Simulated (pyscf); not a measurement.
O=Ru(=O)(=O)(OH)–SH → O=Ru(=O)(=O)=O + H₂S, an elimination (singlet surface; Ru–S, H–O broken, H–S formed). Single points on ωB97X-D3(BJ)/def2-SVP structures (PySCF, gas phase). Energies in kJ/mol from the reactant's lowest minimum found.

Small-basis levels: PySCF, no dispersion term, spherical d functions. 

### Question
Quick BP86/6-31G*+LANL2DZ single points give ΔE‡ = 42.9 kJ/mol and ΔE = -46.2 kJ/mol. What does ωB97M-D3(BJ)/def2-TZVP give, and how far is the quick result from it?

### Answer
ωB97M-D3(BJ)/def2-TZVP gives ΔE‡ = 77.1 kJ/mol and ΔE = -58.9 kJ/mol. BP86/6-31G*+LANL2DZ lies 34.2 kJ/mol under it in the barrier and 12.7 kJ/mol over it in the reaction energy, so on this step it does not hold to within 12.6 kJ/mol. ωB97M-D3(BJ)/def2-TZVP has limits of its own. On the reactant side the descent ends in a point that may be a rotor saddle (no frequency run), 11.3 kJ/mol over the lowest minimum found and 68.3 kJ/mol under the saddle at ωB97X-D3(BJ)/def2-TZVP. One saddle was located; it need not be the lowest between these sides. 2 of the closed-shell references are unstable towards spin polarisation; treat their single-reference values with care. In the def2 sets elements past Kr carry core potentials, without spin-orbit coupling.
